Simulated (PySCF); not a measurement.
Donors bound to In(F)3. Isolated molecules, 0 K electronic values unless said otherwise. One relaxed conformer stands for each flexible species; it need not be the lowest. Strings in code marks are SMILES. In the def2 sets, heavy atoms carry core potentials. All members: neutral, multiplicity 1. Level: B3LYP-D3(BJ)/def2-TZVP // PBE0-D4/def2-SVP (PySCF), beside PBE-D3(BJ)/def2-TZVP // PBE0-D4/def2-SVP (PySCF) at the same geometries. B3LYP has the VWN-RPA correlation part, as in Gaussian.  Orbital energies are measured against the vacuum level.

| species | LUMO, PBE (eV) | LUMO, B3LYP-D3(BJ) (eV) |
|---|---|---|
| `[F][In]([F])[F]` | -4.50 | -3.97 |
| [In(F)3(pyridine)] | -3.33 | -2.62 |
| [In(F)3(CH3OH)] | -3.30 | -2.73 |
| [In(F)3(O(CH3)2)] | -3.06 | -2.46 |
| [In(F)3(N(CH3)3)] | -2.69 | -2.11 |
| [In(F)3(CH3CN)] | -2.49 | withheld |
| `c1ccncc1` | -1.78 | -1.03 |

Q: Fit y = a + b·x, y being the LUMO at the first level, to the 6 complete rows by least squares, with x = the PBE value in eV. Give a, b and the rms residual, and predict the withheld value.

A: Means of the 6 rows: x̄ = -3.11, ȳ = -2.4867 eV. Σ(x − x̄)² = 3.9644 and Σ(x − x̄)(y − ȳ) = 4.2343, so b = 1.068 and a = ȳ − b·x̄ = 0.835 eV. The rms residual is 0.057 eV. At x = -2.49 the line gives -1.82 eV. The run for [In(F)3(CH3CN)] gave -1.89 eV, so the line is off by 0.07 eV, within twice the rms residual.

Codes: PySCF.
